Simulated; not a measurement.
Spectroscopic constants of CN, multiplicity 2 (the spin of the measured ground state). The T1 diagnostic near the minimum is 0.088, so single-reference values are doubtful.

```tsv
level	bond energy D_e (kJ/mol)
SVWN5/def2-TZVPP	916.3
PBE/def2-TZVPP	825.5
r2SCAN/def2-TZVPP	744.9
B97M-V/def2-TZVPP	741.0
B3LYP/def2-TZVPP	749.7
PBE0/def2-TZVPP	747.0
BHLYP/def2-TZVPP	659.5
CAM-B3LYP/def2-TZVPP	736.7
wB97X-V/def2-TZVPP	732.4
wB97M-V/def2-TZVPP	735.4
B2PLYP/def2-TZVPP	751.0
```

The rows run from 659.5 (BHLYP/def2-TZVPP) to 916.3 kJ/mol (SVWN5/def2-TZVPP). The 11 functionals in def2-TZVPP without D3 or D4 span 256.8, from BHLYP to SVWN5.

D_e counts from the fitted minimum to each atom's lowest state at the same level, without counterpoise.

Cores are frozen in the correlated methods.

Programs: an electronic-structure code (Gaussian orbitals).

The program is a first-principles code.
